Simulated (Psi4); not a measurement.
# MP2/cc-pwCVTZ (density fitting for correlation) run of BNH4 (BH2(NH2)), part 2 of 2

Psi4 1.11. Earlier steps stand in the parts before.

### Step 3. The distorted shape at the same level

Contents of calc.py:

```python
import psi4

psi4.set_memory(1600000000)
psi4.set_num_threads(1)
psi4.set_output_file('bh4n.out', False)

m = psi4.geometry("""
0 1
B      0.616907     1.072734     0.006658
H      1.605067     1.151884     0.630448
H      0.196357     1.974404    -0.611102
N     -0.345390    -0.598720    -0.003870
H     -1.199300    -0.750580    -0.515060
H     -0.048780    -1.416960     0.501960
units angstrom
symmetry c1
""")

psi4.set_options({
    'basis': 'cc-pwCVTZ',
    'reference': 'rhf',
    'scf_type': 'pk',
    'freeze_core': True,
    'mp2_type': 'df',
})

e_tot = psi4.energy("mp2")
print(f'total energy {e_tot:.8f} hartree = {e_tot * 27.211386:.5f} eV')
```

On the command line:

```console
$ python calc.py
```

bh4n.out:

```text
Psi4 1.11 release

   => Loading Basis Set <=

    Name: CC-PWCVTZ
    Role: ORBITAL
    Keyword: BASIS

         ---------------------------------------------------------
                                   SCF
                              RHF Reference
                        1 Threads,   1525 MiB Core
         ---------------------------------------------------------

  ==> Geometry <==

    Molecular point group: c1
    Full point group: C1

    Geometry (in Angstrom), charge = 0, multiplicity = 1:

       Center              X                  Y                   Z               Mass
    ------------   -----------------  -----------------  -----------------  -----------------
         B            0.530386635163     0.921500202535     0.005783354146    11.009305360000
         H            1.518546635163     1.000650202535     0.629573354146     1.007825032230
         H            0.109836635163     1.823170202535    -0.611976645854     1.007825032230
         N           -0.431910364837    -0.749953797465    -0.004744645854    14.003074004430
         H           -1.285820364837    -0.901813797465    -0.515934645854     1.007825032230
         H           -0.135300364837    -1.568193797465     0.501085354146     1.007825032230

  Running in c1 symmetry.

  Rotational constants: A =      4.77598  B =      0.52060  C =      0.46943 [cm^-1]
  Rotational constants: A = 143180.23031  B =  15607.23875  C =  14073.20610 [MHz]
  Nuclear repulsion =   27.458461673576057

  Charge       = 0
  Multiplicity = 1
  Electrons    = 16
  Nalpha       = 8
  Nbeta        = 8

  ==> Algorithm <==

  SCF Algorithm Type is PK.
  DIIS enabled.
  MOM disabled.
  Fractional occupation disabled.
  Guess Type is SAD.
  Energy threshold   = 1.00e-08
  Density threshold  = 1.00e-08
  Integral threshold = 1.00e-12

  ==> Primary Basis <==

  Basis Set: CC-PWCVTZ
    Blend: CC-PWCVTZ
    Number of shells: 54
    Number of basis functions: 142
    Number of Cartesian functions: 158
    Spherical Harmonics?: true
    Max angular momentum: 3

  ==> Integral Setup <==

  Using in-core PK algorithm.
   Calculation information:
      Number of atoms:                   6
      Number of AO shells:              54
      Number of primitives:             94
      Number of atomic orbitals:       158
      Number of basis functions:       142

      Integral cutoff                 1.00e-12
      Number of threads:                 1

  Performing in-core PK
  Using 103093562 doubles for integral storage.
  We computed 1012241 shell quartets total.
  Whereas there are 1103355 unique shell quartets.

  ==> DiskJK: Disk-Based J/K Matrices <==

    J tasked:                  Yes
    K tasked:                  Yes
    wK tasked:                  No
    Memory [MiB]:             1144
    Schwarz Cutoff:          1E-12

  Minimum eigenvalue in the overlap matrix is 1.1358828555E-03.
  Reciprocal condition number of the overlap matrix is 1.9414846701E-04.
    Using symmetric orthogonalization.

  ==> Pre-Iterations <==

  SCF Guess: Superposition of Atomic Densities via on-the-fly atomic UHF (no occupation information).

   -------------------------
    Irrep   Nso     Nmo
   -------------------------
     A        142     142
   -------------------------
    Total     142     142
   -------------------------

  ==> Iterations <==

                        Total Energy        Delta E     RMS |[F,P]|

   @RHF iter SAD:   -80.22156839401552   -8.02216e+01   0.00000e+00
   @RHF iter   1:   -81.33154055565406   -1.10997e+00   3.06278e-03 DIIS/ADIIS
   @RHF iter   2:   -81.37790609695793   -4.63655e-02   2.20116e-03 DIIS/ADIIS
   @RHF iter   3:   -81.42011828886464   -4.22122e-02   2.10416e-04 DIIS/ADIIS
   @RHF iter   4:   -81.42095097484538   -8.32686e-04   3.69478e-05 DIIS
   @RHF iter   5:   -81.42098731566503   -3.63408e-05   1.21659e-05 DIIS
   @RHF iter   6:   -81.42099400974912   -6.69408e-06   5.92949e-06 DIIS
   @RHF iter   7:   -81.42099628353211   -2.27378e-06   1.26886e-06 DIIS
   @RHF iter   8:   -81.42099637618936   -9.26573e-08   1.87355e-07 DIIS
   @RHF iter   9:   -81.42099637744320   -1.25384e-09   3.72574e-08 DIIS
   @RHF iter  10:   -81.42099637748612   -4.29168e-11   4.78259e-09 DIIS
  Energy and wave function converged.

  ==> Post-Iterations <==

    Orbital Energies [Eh]
    ---------------------

    Doubly Occupied:

       1A    -15.526694     2A     -7.680648     3A     -1.066595
       4A     -0.702684     5A     -0.616573     6A     -0.527121
       7A     -0.483558     8A     -0.362589

    Virtual:

       9A      0.072829    10A      0.141786    11A      0.200928
      12A      0.210211    13A      0.225685    14A      0.270833
      15A      0.274016    16A      0.293340    17A      0.339114
      18A      0.354229    19A      0.512524    20A      0.532228
      21A      0.563334    22A      0.582413    23A      0.594860
      24A      0.696172    25A      0.704838    26A      0.737716
      27A      0.738779    28A      0.777708    29A      0.848616
      30A      0.851504    31A      0.879328    32A      0.900982
      33A      1.102527    34A      1.132861    35A      1.136048
      36A      1.148801    37A      1.218755    38A      1.251405
      39A      1.329633    40A      1.334239    41A      1.396534
      42A      1.430311    43A      1.546193    44A      1.554388
      45A      1.566337    46A      1.656807    47A      1.681685
      48A      1.720282    49A      1.744439    50A      1.793201
      51A      1.821613    52A      1.970839    53A      1.992370
      54A      2.073112    55A      2.142299    56A      2.152330
      57A      2.201356    58A      2.227571    59A      2.246250
      60A      2.279422    61A      2.441720    62A      2.503888
      63A      2.603000    64A      2.783636    65A      2.856534
      66A      3.007334    67A      3.110656    68A      3.184525
      69A      3.280846    70A      3.445175    71A      3.469388
      72A      3.553904    73A      3.571141    74A      3.608955
      75A      3.742495    76A      3.790884    77A      3.834310
      78A      3.851038    79A      3.854955    80A      3.900359
      81A      3.973011    82A      4.033726    83A      4.153931
      84A      4.163603    85A      4.186135    86A      4.206192
      87A      4.285701    88A      4.288346    89A      4.294721
      90A      4.299723    91A      4.358930    92A      4.430963
      93A      4.504858    94A      4.531374    95A      4.546455
      96A      4.568693    97A      4.715844    98A      4.728745
      99A      4.739061   100A      4.853151   101A      4.966986
     102A      4.974269   103A      5.140566   104A      5.142949
     105A      5.184620   106A      5.316328   107A      5.420657
     108A      5.493308   109A      5.868199   110A      5.979853
     111A      6.094596   112A      6.133894   113A      6.152427
     114A      6.532922   115A      6.816916   116A      7.261477
     117A      7.340545   118A      7.643487   119A      8.404554
     120A      9.152661   121A      9.280132   122A      9.306194
     123A      9.435585   124A      9.857255   125A      9.920487
     126A     14.736199   127A     15.390393   128A     15.678065
     129A     17.480381   130A     21.881060   131A     21.904379
     132A     22.040753   133A     22.303281   134A     22.616163
     135A     33.318886   136A     33.835456   137A     34.204953
     138A     45.849635   139A     70.106955   140A     70.583492
     141A     70.796502   142A     83.225385

    Final Occupation by Irrep:
              A
    DOCC [     8 ]
    NA   [     8 ]
    NB   [     8 ]

  @RHF Final Energy:   -81.42099637748612

   => Energetics <=

    Nuclear Repulsion Energy =             27.4584616735760569
    One-Electron Energy =                -163.8259916749228182
    Two-Electron Energy =                  54.9465336238606312
    Total Energy =                        -81.4209963774861194

Computation Completed

Properties will be evaluated at   0.000000,   0.000000,   0.000000 [a0]

Properties computed using the SCF density matrix

 Multipole Moments:

 ------------------------------------------------------------------------------------
     Multipole            Electronic (a.u.)      Nuclear  (a.u.)        Total (a.u.)
 ------------------------------------------------------------------------------------

 L = 1.  Multiply by 2.5417464519 to convert [e a0] to [Debye]
 Dipole X            :          0.4482675           -0.3102493            0.1380182
 Dipole Y            :          0.7852233           -0.5449266            0.2402967
 Dipole Z            :          0.0046915           -0.0029259            0.0017655
 Magnitude           :                                                    0.2771185

 ------------------------------------------------------------------------------------

	total time  =         15 seconds =       0.25 minutes

  //>>>>>>>>>>>>>>>>>>>>>>>>>>>>>>>>>>>//
  //               DFMP2               //
  //<<<<<<<<<<<<<<<<<<<<<<<<<<<<<<<<<<<//

   => Loading Basis Set <=

    Name: (CC-PWCVTZ AUX)
    Role: RIFIT
    Keyword: DF_BASIS_MP2

	 --------------------------------------------------------
	                          DF-MP2
	      2nd-Order Density-Fitted Moller-Plesset Theory
	              RMP2 Wavefunction,   1 Threads

	 --------------------------------------------------------

   => Auxiliary Basis Set <=

  Basis Set: (CC-PWCVTZ AUX)
    Blend: CC-PWCVTZ-RI
    Number of shells: 106
    Number of basis functions: 342
    Number of Cartesian functions: 412
    Spherical Harmonics?: true
    Max angular momentum: 4

	 --------------------------------------------------------
	                 NBF =   142, NAUX =   342
	 --------------------------------------------------------
	   CLASS    FOCC     OCC    AOCC    AVIR     VIR    FVIR
	   PAIRS       2       8       6     134     134       0
	 --------------------------------------------------------

	-----------------------------------------------------------
	 ==================> DF-MP2 Energies <====================
	-----------------------------------------------------------
	 Reference Energy          =     -81.4209963774861194 [Eh]
	 Singles Energy            =      -0.0000000000000000 [Eh]
	 Same-Spin Energy          =      -0.0693825340149793 [Eh]
	 Opposite-Spin Energy      =      -0.2674588912577802 [Eh]
	 Correlation Energy        =      -0.3368414252727595 [Eh]
	 Total Energy              =     -81.7578378027588855 [Eh]
	-----------------------------------------------------------
	 ================> DF-SCS-MP2 Energies <==================
	-----------------------------------------------------------
	 SCS Same-Spin Scale       =       0.3333333333333333 [-]
	 SCS Opposite-Spin Scale   =       1.2000000000000000 [-]
	 SCS Same-Spin Energy      =      -0.0231275113383264 [Eh]
	 SCS Opposite-Spin Energy  =      -0.3209506695093363 [Eh]
	 SCS Correlation Energy    =      -0.3440781808476627 [Eh]
	 SCS Total Energy          =     -81.7650745583337795 [Eh]
	-----------------------------------------------------------

	total time  =          0 seconds =       0.00 minutes
```

The script printed:

```text
total energy -81.75783780 hartree = -2224.74408 eV
```

It took 18 s on 1 thread of Intel Xeon at 2.50GHz (Skylake/Cascade Lake), shared host; peak memory 0.99 GiB.

### Step 4. What came out

The summary covers parts 1 to 2.

Level: MP2/cc-pwCVTZ (density fitting for correlation), 2 core orbitals frozen.

| quantity | value |
| --- | --- |
| first shape: total energy | -81.85914 Eh |
| first shape: HOMO energy (Hartree–Fock orbitals) | -11.97 eV |
| first shape: LUMO energy (Hartree–Fock orbitals) | 3.68 eV |
| first shape: HOMO–LUMO gap (Hartree–Fock orbitals) | 15.65 eV |
| first shape: correlation energy (2 core orbitals frozen) | -332.3 mEh |
| distorted shape: total energy | -81.75784 Eh |
| distorted shape: HOMO energy (Hartree–Fock orbitals) | -9.87 eV |
| distorted shape: LUMO energy (Hartree–Fock orbitals) | 1.98 eV |
| distorted shape: HOMO–LUMO gap (Hartree–Fock orbitals) | 11.85 eV |
| distorted shape: correlation energy (2 core orbitals frozen) | -336.8 mEh |
| energy change with the B1–N4 bond stretched from 1.378 to 1.929 Å | 2.757 eV |

What this shows: With the B1–N4 bond stretched from 1.378 to 1.929 Å the energy rises by 2.76 eV (64 kcal/mol). The first shape isn't relaxed at this level, so the change isn't measured from a minimum.
